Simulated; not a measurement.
in.yaml

```yaml
crystal:
  periodic: [false, false, false]
  atoms:
    - {symbol: Zr, position_ang: [0.000000, 0.000000, 0.000000]}
    - {symbol: Ge, position_ang: [0.000000, 0.000000, 2.459800]}
basis:
  gaussian: {orbitals: def2-SVP}
magnetization: {spin_polarized: false, initial_magnetization: 2}
hamiltonian: {xc: hf}
scf: {lower_state_search: light}
output: {orbitals: {seedname: orbitals}}
```

```sh
$ dft run in.yaml --threads 1 --pin off --events-out ev --progress --plain --max-ram 2393MiB
```

Log:

```
643 factors; integrals over basis functions are off by at most 4.0e-4 eV
mean field evaluation 1: about -57724.4631 eV, gradient 2.3e1 eV
mean field evaluation 2: about -57724.4955 eV, gradient 2.3e1 eV
mean field evaluation 4: about -57727.8058 eV, gradient 3.0e0 eV
mean field evaluation 8: about -57727.9243 eV, gradient 6.0e-1 eV
mean field evaluation 16: about -57728.0364 eV, gradient 6.5e-1 eV
mean field evaluation 32: about -57728.2131 eV, gradient 7.6e-6 eV
mean field evaluation 64: about -57727.8960 eV, gradient 4.0e-1 eV
mean field evaluation 96: about -57728.1806 eV, gradient 1.4e0 eV
mean field evaluation 128: about -57726.2495 eV, gradient 8.5e0 eV
mean field evaluation 160: about -57727.6941 eV, gradient 2.7e0 eV
...
mean field evaluation 800: about -57726.8733 eV, gradient 9.4e0 eV
mean field evaluation 832: about -57727.9923 eV, gradient 1.3e0 eV
mean field evaluation 864: about -57727.3886 eV, gradient 5.0e-1 eV
mean field evaluation 896: about -57727.3431 eV, gradient 8.7e-1 eV
mean field evaluation 928: about -57727.9196 eV, gradient 3.4e-1 eV
mean field evaluation 960: about -57728.0256 eV, gradient 6.3e-1 eV
mean field evaluation 992: about -57722.2385 eV, gradient 2.2e1 eV
mean field evaluation 1024: about -57727.1024 eV, gradient 1.4e0 eV
mean field evaluation 1056: about -57727.8761 eV, gradient 1.3e0 eV
mean field evaluation 1088: about -57717.5563 eV, gradient 3.2e1 eV
mean field -57728.24799297 eV, -2121.4739841297 hartree, gradient 2.6e-6 eV, S^2 2.000000; 10 other end points of the search recorded, 0 dependent functions left out
reference -57728.24799297 eV, -2121.4739841297 hartree; 23, 21 occupied and 40, 42 virtual orbitals, 643 factors
Total energy: -57728.24799297 eV, -2121.4739841297 hartree
```

Ran on 1 thread of Arm Neoverse V1, shared host: 16 s wall, 0.2 GiB peak host memory.
